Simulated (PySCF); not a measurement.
# LiS⁻: the SCF solver's settings

The same problem is solved with other solver options, one edit a run.

The runs use PySCF 2.14.0; method and basis as typed in the scripts.

2 further runs of the same task are left out: 2 that didn't finish.

### Step 1. Where the work starts

LiS⁻: 2 atoms, charge -1, spin multiplicity 1.

Bond lengths: Li1–S2 2.204 Å.

### Step 2. The base run

Input file input.py:

```python
from pyscf import gto, scf, mcscf

mol = gto.M(
    atom='Li 0 0 0; S 0 0 2.204',
    basis='6-31g*',
    charge=-1,
    spin=0,
    verbose=3,
)
mf = scf.RHF(mol)
mf = mf.density_fit(auxbasis='def2-universal-jkfit')
mf.kernel()
mc = mcscf.CASCI(mf, 8, 8)
mc.kernel()
mc.analyze()
mf.dip_moment()
print('orbital energies (hartree):', mf.mo_energy[..., max(0, mol.nelec[1]-3):mol.nelec[0]+3].round(4))
```

Run with:

```sh
$ OMP_NUM_THREADS=1 python input.py
```

The log of this run is left out.

Base result: E(SCF) = -404.962368 Eh, E(CAS) − E(SCF) = -0.01775 Eh.

The bond length is a typed value, not an optimised one. The dipole of an ion depends on the origin.

### Step 3. Initial guess core

Edit 1 changes initial guess: minao → core.

Changes to input.py since step 2:

```diff
@@ -11,2 +11,3 @@
 mf = mf.density_fit(auxbasis='def2-universal-jkfit')
+mf.init_guess = 'core'
 mf.kernel()
```

Run with:

```sh
$ OMP_NUM_THREADS=1 python input.py
```

Standard output:

```text
converged SCF energy = -404.96236787988
CASCI E = -404.980114632061  E(CI) = -11.6650703120322  S^2 = 0.0000000

WARN: System has nonzero charge -1; the dipole moment is origin-dependent.
Location of origin: [0. 0. 0.]

Dipole moment(X, Y, Z, Debye):  0.00000, -0.00000, -13.93786
orbital energies (hartree): [-0.0754 -0.0472 -0.0472  0.142   0.217   0.217 ]
```

Wall time 0.74 s (1 thread of Arm Neoverse V2, shared host).

Outcome: E(SCF) = -404.962368 Eh (no change), E(CAS) − E(SCF) = -0.01775 Eh.

### Step 4. Point-group symmetry on

Edit 2 changes point-group symmetry: off → on.

Changes to input.py since step 2:

```diff
@@ -7,2 +7,3 @@
     spin=0,
+    symmetry=True,
     verbose=3,
```

Run with:

```sh
$ OMP_NUM_THREADS=1 python input.py
```

Standard output:

```text
converged SCF energy = -404.962367879881
CASCI E = -404.980114632062  E(CI) = -11.6650703120329  S^2 = 0.0000000

WARN: System has nonzero charge -1; the dipole moment is origin-dependent.
Location of origin: [0. 0. 0.]

Dipole moment(X, Y, Z, Debye):  0.00000,  0.00000, -13.93786
orbital energies (hartree): [-0.0754 -0.0472 -0.0472  0.142   0.217   0.217 ]
```

It took 0.69 s on 1 thread of Arm Neoverse V2, shared host.

Result: E(SCF) = -404.962368 Eh (no change), E(CAS) − E(SCF) = -0.01775 Eh.

### Step 5. Level shift 1 hartree

Edit 3 changes level shift: none → 1 hartree.

Changes to input.py since step 2:

```diff
@@ -11,2 +11,3 @@
 mf = mf.density_fit(auxbasis='def2-universal-jkfit')
+mf.level_shift = 1.0
 mf.kernel()
```

Run with:

```sh
$ OMP_NUM_THREADS=1 python input.py
```

Standard output:

```text
converged SCF energy = -404.9623678791
CASCI E = -404.980115632032  E(CI) = -11.6650711026912  S^2 = 0.0000000

WARN: System has nonzero charge -1; the dipole moment is origin-dependent.
Location of origin: [0. 0. 0.]

Dipole moment(X, Y, Z, Debye): -0.00000,  0.00000, -13.93757
orbital energies (hartree): [-0.0754 -0.0472 -0.0472  0.142   0.217   0.217 ]
```

It took 0.89 s on 1 thread of Arm Neoverse V2, shared host.

This run: E(SCF) = -404.962368 Eh (no change), E(CAS) − E(SCF) = -0.01775 Eh.

### Step 6. DIIS space 2

Edit 4 changes DIIS space: default → 2.

Changes to input.py since step 2:

```diff
@@ -11,2 +11,3 @@
 mf = mf.density_fit(auxbasis='def2-universal-jkfit')
+mf.diis_space = 2
 mf.kernel()
```

Run with:

```sh
$ OMP_NUM_THREADS=1 python input.py
```

Standard output:

```text
converged SCF energy = -404.962367879464
CASCI E = -404.980115033991  E(CI) = -11.6650705819966  S^2 = 0.0000000

WARN: System has nonzero charge -1; the dipole moment is origin-dependent.
Location of origin: [0. 0. 0.]

Dipole moment(X, Y, Z, Debye):  0.00000, -0.00000, -13.93767
orbital energies (hartree): [-0.0754 -0.0472 -0.0472  0.142   0.217   0.217 ]
```

Run time: 0.8 s. Hardware: 1 thread of Arm Neoverse V2, shared host.

Result: E(SCF) = -404.962368 Eh (no change), E(CAS) − E(SCF) = -0.01775 Eh.

### Step 7. Initial guess mod_huckel

Edit 5 changes initial guess: minao → mod_huckel.

Changes to input.py since step 2:

```diff
@@ -11,2 +11,3 @@
 mf = mf.density_fit(auxbasis='def2-universal-jkfit')
+mf.init_guess = 'mod_huckel'
 mf.kernel()
```

Run with:

```sh
$ OMP_NUM_THREADS=1 python input.py
```

Standard output:

```text
converged SCF energy = -404.962367879879
CASCI E = -404.980114599571  E(CI) = -11.6650702800391  S^2 = 0.0000000

WARN: System has nonzero charge -1; the dipole moment is origin-dependent.
Location of origin: [0. 0. 0.]

Dipole moment(X, Y, Z, Debye):  0.00000, -0.00000, -13.93784
orbital energies (hartree): [-0.0754 -0.0472 -0.0472  0.142   0.217   0.217 ]
```

Run time: 0.76 s. Hardware: 1 thread of Arm Neoverse V2, shared host.

Outcome: E(SCF) = -404.962368 Eh (no change), E(CAS) − E(SCF) = -0.01775 Eh.

### Step 8. All runs together

```csv
run,E(SCF) (hartree),from base (eV),gap (eV),after the SCF
base,-404.962368,0,5.15,CASCI correlation -0.483 eV
initial guess core,-404.962368,0.0000,5.15,CASCI correlation -0.483 eV
point-group symmetry on,-404.962368,0.0000,5.15,CASCI correlation -0.483 eV
level shift 1 hartree,-404.962368,0.0000,5.15,CASCI correlation -0.483 eV
DIIS space 2,-404.962368,0.0000,5.15,CASCI correlation -0.483 eV
initial guess mod_huckel,-404.962368,0.0000,5.15,CASCI correlation -0.483 eV
```

Wall time on 1 thread of Arm Neoverse V2, shared host, start-up included: base 0.79 s; initial guess core 0.74 s; point-group symmetry on 0.69 s; level shift 1 hartree 0.89 s; DIIS space 2 0.8 s; initial guess mod_huckel 0.76 s.

In words: The SCF energy stays the same, to the digits that matter, with initial guess core or point-group symmetry on or level shift 1 hartree or DIIS space 2 or initial guess mod_huckel. 
